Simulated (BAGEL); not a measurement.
**One shape, several levels: CHCl2F (dichlorofluoromethane)**

Wanted: a comparison of 3 runs (HF/STO-3G, HF/3-21G, HF/def2-SVPD) of CHCl2F (dichlorofluoromethane). 

The results are computed with BAGEL 1.2.2.

21 further runs of the same task are left out: 21 set aside as unsound or not needed.

## (1) The molecule

CHCl2F: 5 atoms, total charge 0, spin state singlet. As SMILES, `FC(Cl)Cl`. The F1–C2 distance was set to 2.011 Å, away from the relaxed value. At this shape a bond of the SMILES string is far longer than usual.

Bond lengths: C2–Cl3 1.759 Å, C2–Cl4 1.759 Å, C2–H5 1.088 Å. Angles: Cl3–C2–Cl4 111.6°, Cl3–C2–H5 108.4°, Cl4–C2–H5 108.4°. A long bond or contact: F1–C2 2.011 Å.

## (2) The energy at HF/STO-3G (density fitting with qzvpp-jkfit) (run 1)

File input.json:

```json
{ "bagel": [

{
  "title": "molecule",
  "basis": "sto-3g",
  "df_basis": "qzvpp-jkfit",
  "angstrom": "true",
  "geometry": [
    { "atom": "F", "xyz": [   -0.889116,    0.149051,    1.830283 ] },
    { "atom": "C", "xyz": [    0.006400,    0.099400,    0.030700 ] },
    { "atom": "Cl", "xyz": [    1.459900,   -0.886800,    0.126900 ] },
    { "atom": "Cl", "xyz": [   -1.120400,   -0.525200,   -1.167100 ] },
    { "atom": "H", "xyz": [    0.294600,    1.106400,   -0.262500 ] }
  ]
},
{
  "title": "hf"
},
{
  "title": "print",
  "file": "orbitals.molden",
  "orbitals": "true"
}

]}
```

Started as:

```bash
$ BAGEL_NUM_THREADS=1 BAGEL input.json > input.out
```

The log of the run:

```text
* using 1 threads per process

  ===============================================================
  ===============================================================

  *** Geometry ***

  { "atom" : "F", "xyz" : [     -1.680186,      0.281666,      3.458734 ] },
  { "atom" : "C", "xyz" : [      0.012094,      0.187839,      0.058015 ] },
  { "atom" : "Cl", "xyz" : [      2.758811,     -1.675809,      0.239806 ] },
  { "atom" : "Cl", "xyz" : [     -2.117249,     -0.992484,     -2.205499 ] },
  { "atom" : "H", "xyz" : [      0.556713,      2.090793,     -0.496053 ] },

  Number of auxiliary basis functions:      426

  Since a DF basis is specified, we compute 2- and 3-index integrals:
    o Being stored without compression. Storage requirement is 0.003 GB

  Number of basis functions:       29
  Number of electrons      :       50

    * METHOD: MOLECULE                             0.12

  *** RHF ***

  === Nuclear Repulsion ===
   193.1490955546

      * DIIS with orbital gradients will be used.

  === RHF iteration (sto-3g) ===
      0      -1044.57503783          0.03286757           0.02
      1      -1044.69591596          0.03449870           0.02
      2      -1044.98555954          0.00284135           0.02
[... 9 lines of this table left out ...]
     12      -1044.98843408          0.00000001           0.02
    * SCF iteration converged.

    * Permanent dipole moment:
           (   -0.073659,    -0.623130,    -0.027251) a.u.

    * METHOD: HF                                   0.28

    * METHOD: PRINT                                0.00

  ===============================================================
```

It took 0.52 s on 1 thread of Arm Neoverse V1, shared host.

## (3) A single-point energy at HF/3-21G (density fitting with qzvpp-jkfit) (run 2)

File calc.json:

```json
{ "bagel" : [

{
  "title" : "molecule",
  "basis" : "3-21g",
  "df_basis" : "qzvpp-jkfit",
  "angstrom" : "true",
  "geometry" : [
    { "atom" : "F", "xyz" : [      -0.889116,       0.149051,       1.830283 ] },
    { "atom" : "C", "xyz" : [       0.006400,       0.099400,       0.030700 ] },
    { "atom" : "Cl", "xyz" : [       1.459900,      -0.886800,       0.126900 ] },
    { "atom" : "Cl", "xyz" : [      -1.120400,      -0.525200,      -1.167100 ] },
    { "atom" : "H", "xyz" : [       0.294600,       1.106400,      -0.262500 ] }
  ]
},

{ "title" : "hf", "charge" : 0 },

{ "title" : "print", "file" : "orbitals.molden", "orbitals" : "true" }

]}
```

Started as:

```bash
$ BAGEL_NUM_THREADS=1 BAGEL calc.json > calc.out
```

The log of the run:

```text
* using 1 threads per process

  ===============================================================
  ===============================================================

  *** Geometry ***

  { "atom" : "F", "xyz" : [     -1.680186,      0.281666,      3.458734 ] },
  { "atom" : "C", "xyz" : [      0.012094,      0.187839,      0.058015 ] },
  { "atom" : "Cl", "xyz" : [      2.758811,     -1.675809,      0.239806 ] },
  { "atom" : "Cl", "xyz" : [     -2.117249,     -0.992484,     -2.205499 ] },
  { "atom" : "H", "xyz" : [      0.556713,      2.090793,     -0.496053 ] },

  Number of auxiliary basis functions:      426

  Since a DF basis is specified, we compute 2- and 3-index integrals:
    o Being stored without compression. Storage requirement is 0.007 GB

  Number of basis functions:       46
  Number of electrons      :       50

    * METHOD: MOLECULE                             0.12

  *** RHF ***

  === Nuclear Repulsion ===
   193.1490955546

      * DIIS with orbital gradients will be used.

  === RHF iteration (3-21g) ===
      0      -1051.26988630          0.03375864           0.03
      1      -1051.29403065          0.03980260           0.03
      2      -1051.55564560          0.00294826           0.03
[... 12 lines of this table left out ...]
     15      -1051.56081903          0.00000001           0.03
    * SCF iteration converged.

    * Permanent dipole moment:
           (   -0.571595,    -0.462190,     1.010633) a.u.

    * METHOD: HF                                   0.52

    * METHOD: PRINT                                0.01

  ===============================================================
```

It took 0.79 s on 1 thread of Arm Neoverse V1, shared host.

## (4) A single-point energy at HF/def2-SVPD (density fitting with qzvpp-jkfit) (run 3)

File hf.json:

```json
{ "bagel" : [

{
  "title" : "molecule",
  "basis" : "def2-svpd.json",
  "df_basis" : "qzvpp-jkfit",
  "angstrom" : true,
  "geometry" : [
    { "atom" : "F", "xyz" : [      -0.889116,       0.149051,       1.830283 ] },
    { "atom" : "C", "xyz" : [       0.006400,       0.099400,       0.030700 ] },
    { "atom" : "Cl", "xyz" : [       1.459900,      -0.886800,       0.126900 ] },
    { "atom" : "Cl", "xyz" : [      -1.120400,      -0.525200,      -1.167100 ] },
    { "atom" : "H", "xyz" : [       0.294600,       1.106400,      -0.262500 ] }
  ]
},

{
  "title" : "hf"
},

{
  "title" : "print",
  "file" : "orbitals.molden",
  "orbitals" : true
}

]}
```

The basis set def2-SVPD is read from a file made from the Basis Set Exchange's data (not shown).

Started as:

```bash
$ BAGEL_NUM_THREADS=1 BAGEL hf.json > hf.out
```

The log of the run:

```text
* using 1 threads per process

  ===============================================================
  ===============================================================

  *** Geometry ***

  { "atom" : "F", "xyz" : [     -1.680186,      0.281666,      3.458734 ] },
  { "atom" : "C", "xyz" : [      0.012094,      0.187839,      0.058015 ] },
  { "atom" : "Cl", "xyz" : [      2.758811,     -1.675809,      0.239806 ] },
  { "atom" : "Cl", "xyz" : [     -2.117249,     -0.992484,     -2.205499 ] },
  { "atom" : "H", "xyz" : [      0.556713,      2.090793,     -0.496053 ] },

  Number of auxiliary basis functions:      426

  Since a DF basis is specified, we compute 2- and 3-index integrals:
    o Being stored without compression. Storage requirement is 0.038 GB

  Number of basis functions:      105
  Number of electrons      :       50

    * METHOD: MOLECULE                             0.19

  *** RHF ***

  === Nuclear Repulsion ===
   193.1490955546

      * DIIS with orbital gradients will be used.

  === RHF iteration (def2-svpd.json) ===
      0      -1056.00124849          0.02165379           0.08
      1      -1055.87400900          0.03068832           0.07
      2      -1056.35076717          0.00220404           0.07
[... 14 lines of this table left out ...]
     17      -1056.35837498          0.00000000           0.07
    * SCF iteration converged.

    * Permanent dipole moment:
           (   -0.813971,    -0.170709,     1.575389) a.u.

    * METHOD: HF                                   1.50

    * METHOD: PRINT                                0.03

  ===============================================================
```

It took 1.9 s on 1 thread of Arm Neoverse V1, shared host; peak memory 0.13 GiB.

## (5) The series

```csv
run,level,energy (Eh),dipole moment (D),HOMO energy (eV),LUMO energy (eV),wall time
1,HF/STO-3G (density fitting with qzvpp-jkfit),-1044.988434,1.60,-9.73,3.62,0.52 s
2,HF/3-21G (density fitting with qzvpp-jkfit),-1051.560819,3.18,-12.52,0.83,0.79 s
3,HF/def2-SVPD (density fitting with qzvpp-jkfit),-1056.358375,4.53,-13.35,0.07,1.9 s
```

## (6) What came out

| quantity | value |
| --- | --- |
| run 3: total energy | -1056.35837 Eh |
| run 3: dipole moment | 4.53 D |
| run 3: HOMO energy | -13.35 eV |
| run 3: LUMO energy | 0.07 eV |
| run 3: HOMO–LUMO gap | 13.42 eV |

What this shows: The dipole moment (its size) runs from 1.60 D (HF/STO-3G) to 4.53 D (HF/def2-SVPD). The HOMO–LUMO gap runs from 13.35 eV (HF/3-21G) to 13.42 eV (HF/def2-SVPD). In run 1 the basis is minimal, so the values are rough. All runs together took 3.2 s, the longest 1.9 s.
